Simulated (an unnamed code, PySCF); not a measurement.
Molecule: CF3NOSi (charge 0, singlet). SMILES: O=C=N[Si](F)(F)F
Structure (B3LYP-D3(BJ)/def2-TZVP (unnamed code) minimum search):
```xyz
7

O      3.2467    -0.1067    -0.2157
C      2.0996    -0.0895    -0.0398
N      0.9217    -0.0790     0.1757
Si    -0.7376     0.0254     0.0432
F     -1.4002    -0.2320     1.4439
F     -1.1694     1.4519    -0.4580
F     -1.2856    -1.0436    -0.9715
```
Charge 0, spin multiplicity 1.


Wanted: enthalpy of formation at 298 K (from the atomisation energy, B3LYP-D3(BJ)/def2-TZVP harmonic zero-point and thermal terms from PySCF, and the atoms' enthalpies of formation in the G2/97 table, which holds older values for B and Si; no spin-orbit terms, and no core term in the frozen-core levels), in kcal/mol. Cores are frozen in the correlated levels unless marked. UHF or UKS for open shells. No spin-orbit coupling. Non-relativistic. The coupled-cluster limit lacks core correlation, which all-electron functionals hold. CBS(X,Y): correlation extrapolated as X^-3; Hartree-Fock from the larger set.

```csv
level,program,enthalpy of formation at 298 K (kcal/mol)
HF/aug-cc-pV(D+d)Z,unnamed code,-42.0
```

### Question
Predict the CCSD(T)/CBS(aug-cc-pV(T+d)Z,aug-cc-pV(Q+d)Z) result (unnamed code).

### Answer
-340.0 kcal/mol, so HF/aug-cc-pV(D+d)Z differs from it by 298.0 kcal/mol.
